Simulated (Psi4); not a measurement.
# B2PLYP/6-31G(d) (density fitting for correlation, spherical functions) run of C3H4F2 (SMILES C/C(F)=C\F)

What is the energy change on altering one bond length of C3H4F2 at B2PLYP/6-31G* (density fitting for correlation, spherical functions)? 

Program for the calculation: Psi4 1.11.

1 further run of the same task is left out (set aside as unsound or not needed). Runs told in other sessions of the task aren't counted.

### Step 1. Starting point

C3H4F2: 9 atoms, total charge 0, spin state singlet. SMILES: `C/C(F)=C\F`. The shape is that of a PBE0-D4/def2-TZVP optimisation.

Bond lengths: C1–C2 1.476 Å, C2–F3 1.346 Å, C2–C4 1.323 Å, C4–F5 1.339 Å, C1–H6 1.089 Å, C1–H7 1.093 Å, C1–H8 1.093 Å, C4–H9 1.082 Å. Some angles: C1–C2–F3 114.4°, C1–C2–C4 128.4°, F3–C2–C4 117.1°, C2–C4–F5 120.9°, C2–C1–H6 110.3°, C2–C1–H7 110.4°, C2–C1–H8 110.3°, C2–C4–H9 124.5°, F5–C4–H9 114.6°, H6–C1–H7 109.0°.

### Step 2. A single-point energy at B2PLYP/6-31G(d) (density fitting for correlation, spherical functions)

c3h4f2.xyz

```xyz
9
C3H4F2
C     -0.083600    -0.905600    -0.707100
C      0.463600     0.193800     0.110900
F      1.803900     0.306600     0.067200
C     -0.190800     1.061800     0.864700
F     -1.525900     1.018200     0.962800
H     -1.168900    -0.934100    -0.623300
H      0.324300    -1.864700    -0.376800
H      0.189000    -0.770100    -1.757300
H      0.276900     1.847900     1.441900
```

calc.py

```python
import psi4

psi4.set_memory(2200000000)
psi4.set_num_threads(1)
psi4.set_output_file('output.dat', False)

with open('c3h4f2.xyz') as f:
    atoms = ''.join(f.readlines()[2:])
m = psi4.geometry('0 1\n' + atoms + 'symmetry c1')

psi4.set_options({
    'basis': '6-31G*',
    'reference': 'rks',
    'puream': True,
    'e_convergence': 1e-09,
    'd_convergence': 1e-08,
    'scf_type': 'pk',
    'dft_radial_points': 99,
    'dft_spherical_points': 590,
    'num_frozen_docc': 5,
})

e_tot = psi4.energy('b2plyp')
print('E =', round(e_tot, 9))
for k, v in sorted(psi4.core.scalar_variables().items()):
    print(f'{k:45s} {v:18.10f}')
```

Command:

```sh
$ python calc.py
```

output.dat:

```text
[...]
  Running in c1 symmetry.
[...]
  Nuclear repulsion =  172.975178843140895
[...]
  Multiplicity = 1
[...]
  Nalpha       = 20
  Nbeta        = 20
[...]
    Number of basis functions: 78
[...]
   @RKS iter   1:  -315.74371657453361   -5.08916e-01   5.50512e-03 ADIIS/DIIS
[...]
   @RKS iter  12:  -315.83385567248166   -1.13687e-12   3.01739e-09 DIIS
[...]
    Orbital Energies [Eh]
    ---------------------
    Doubly Occupied:
       1A    -25.372358     2A    -25.370780     3A    -10.711088
       4A    -10.699412     5A    -10.628508     6A     -1.388461
       7A     -1.383382     8A     -0.916296     9A     -0.822788
      10A     -0.685294    11A     -0.628455    12A     -0.605893
      13A     -0.569683    14A     -0.540714    15A     -0.538872
      16A     -0.491746    17A     -0.482849    18A     -0.472644
      19A     -0.436346    20A     -0.291398
[...]
  @RKS Final Energy:  -315.83385567248166
   => Energetics <=
    Nuclear Repulsion Energy =            172.9751788431408954
    One-Electron Energy =                -778.2141654099439165
    Two-Electron Energy =                 307.9461811468111136
    DFT Exchange-Correlation Energy =     -18.5410502524896970
    Empirical Dispersion Energy =           0.0000000000000000
    VV10 Nonlocal Energy =                  0.0000000000000000
    Total Energy =                       -315.8338556724816613
[...]
 Multipole Moments:
 ------------------------------------------------------------------------------------
     Multipole            Electronic (a.u.)      Nuclear  (a.u.)        Total (a.u.)
 ------------------------------------------------------------------------------------
 L = 1.  Multiply by 2.5417464519 to convert [e a0] to [Debye]
 Dipole X            :          0.7613853           -0.7884857           -0.0271004
 Dipole Y            :          3.3370195           -3.5230052           -0.1859856
 Dipole Z            :          2.5725380           -2.7174307           -0.1448927
 Magnitude           :                                                    0.2373162
[...]
```

On the terminal:

```text
E = -316.06839527
B2PLYP DOUBLE-HYBRID CORRECTION ENERGY             -0.2345395975
B2PLYP TOTAL ENERGY                              -316.0683952699
CURRENT ENERGY                                   -316.0683952699
CURRENT REFERENCE ENERGY                         -315.8338556725
DD SOLVATION ENERGY                                 0.0000000000
DFT FUNCTIONAL TOTAL ENERGY                      -315.8338556725
DFT TOTAL ENERGY                                 -316.0683952699
DFT VV10 ENERGY                                     0.0000000000
DFT XC ENERGY                                     -18.5410502525
DOUBLE-HYBRID CORRECTION ENERGY                    -0.2345395975
GRID ELECTRONS ALPHA                               20.0000000745
GRID ELECTRONS BETA                                20.0000000745
GRID ELECTRONS TOTAL                               40.0000001490
NUCLEAR REPULSION ENERGY                          172.9751788431
ONE-ELECTRON ENERGY                              -778.2141654099
PCM POLARIZATION ENERGY                             0.0000000000
PE ENERGY                                           0.0000000000
SCF ITERATION ENERGY                             -315.8338556725
SCF ITERATIONS                                     12.0000000000
SCF TOTAL ENERGY                                 -315.8338556725
TWO-ELECTRON ENERGY                               307.9461811468
XC GRID RADIAL POINTS                              99.0000000000
XC GRID SPHERICAL POINTS                          590.0000000000
XC GRID TOTAL POINTS                           494517.0000000000
```

Wall time 8.7 s (1 thread of AMD EPYC 9R45 (Zen 5), shared host); peak memory 1.3 GiB.

### Step 3. The distorted shape at the same level

c3h4f2.xyz

```xyz
9
C3H4F2
C      0.014583    -1.035830    -0.820196
C      0.561783     0.063570    -0.002196
F      1.902083     0.176370    -0.045896
C     -0.190800     1.061800     0.864700
F     -1.525900     1.018200     0.962800
H     -1.070717    -1.064330    -0.736396
H      0.422483    -1.994930    -0.489896
H      0.287183    -0.900330    -1.870396
H      0.276900     1.847900     1.441900
```

run.py

```python
import numpy as np
from ase.calculators.psi4 import Psi4
from ase.io import read

atoms = read('c3h4f2.xyz')
calc = Psi4(atoms=atoms, method='b2plyp', basis='6-31G*', memory='2200MB', num_threads=1, charge=0, multiplicity=1, label='c3h4f2', reference='rks')
calc.psi4.set_options({'puream': True, 'e_convergence': 1e-09, 'd_convergence': 1e-08, 'scf_type': 'pk', 'dft_radial_points': 99, 'dft_spherical_points': 590, 'num_frozen_docc': 5})
atoms.calc = calc

print(f'energy: {atoms.get_potential_energy():.6f} eV')
```

Command:

```sh
$ python run.py
```

c3h4f2.dat:

```text
[...]
  Running in c1 symmetry.
[...]
  Nuclear repulsion =  167.020993078439261
[...]
  Multiplicity = 1
[...]
  Nalpha       = 20
  Nbeta        = 20
[...]
    Number of basis functions: 78
[...]
   @RKS iter   1:  -315.71179135188078   -7.41406e-01   5.45825e-03 DIIS/ADIIS
[...]
   @RKS iter  13:  -315.79781364931011   -5.68434e-13   2.40496e-09 DIIS
[...]
    Orbital Energies [Eh]
    ---------------------
    Doubly Occupied:
       1A    -25.378329     2A    -25.377652     3A    -10.738101
       4A    -10.723773     5A    -10.632883     6A     -1.390886
       7A     -1.387309     8A     -0.894793     9A     -0.799106
      10A     -0.692278    11A     -0.616093    12A     -0.600397
      13A     -0.565502    14A     -0.551428    15A     -0.543504
      16A     -0.502057    17A     -0.485487    18A     -0.473468
      19A     -0.425349    20A     -0.260752
[...]
  @RKS Final Energy:  -315.79781364931011
   => Energetics <=
    Nuclear Repulsion Energy =            167.0209930784392611
    One-Electron Energy =                -766.2703926951039648
    Two-Electron Energy =                 301.9334701100062262
    DFT Exchange-Correlation Energy =     -18.4818841426515803
    Empirical Dispersion Energy =           0.0000000000000000
    VV10 Nonlocal Energy =                  0.0000000000000000
    Total Energy =                       -315.7978136493101147
[...]
 Multipole Moments:
 ------------------------------------------------------------------------------------
     Multipole            Electronic (a.u.)      Nuclear  (a.u.)        Total (a.u.)
 ------------------------------------------------------------------------------------
 L = 1.  Multiply by 2.5417464519 to convert [e a0] to [Debye]
 Dipole X            :          0.7007596           -0.7128715           -0.0121119
 Dipole Y            :          3.4024243           -3.6232999           -0.2208756
 Dipole Z            :          2.6304610           -2.8045299           -0.1740690
 Magnitude           :                                                    0.2814831
[...]
```

The script printed:

```text
energy: -8599.873077 eV
```

Run time: 9 s. Hardware: 1 thread of AMD EPYC 9R45 (Zen 5), shared host; peak memory 1.3 GiB.

### Step 4. Results

At B2PLYP/6-31G* (density fitting for correlation, spherical functions), 5 core orbitals frozen:

```
                                                         quantity          value
                                        first shape: total energy  -316.06840 Eh
                   first shape: HOMO energy (SCF part's orbitals)       -7.93 eV
                   first shape: LUMO energy (SCF part's orbitals)        2.60 eV
                 first shape: HOMO–LUMO gap (SCF part's orbitals)       10.53 eV
                                    distorted shape: total energy  -316.03951 Eh
               distorted shape: HOMO energy (SCF part's orbitals)       -7.10 eV
               distorted shape: LUMO energy (SCF part's orbitals)        1.47 eV
             distorted shape: HOMO–LUMO gap (SCF part's orbitals)        8.57 eV
energy change with the C2–C4 bond stretched from 1.323 to 1.521 Å       0.786 eV
```

What this shows: With the C2–C4 bond stretched from 1.323 to 1.521 Å the energy rises by 0.79 eV (75.8 kJ/mol). The first shape isn't relaxed at this level, so the change isn't measured from a minimum.
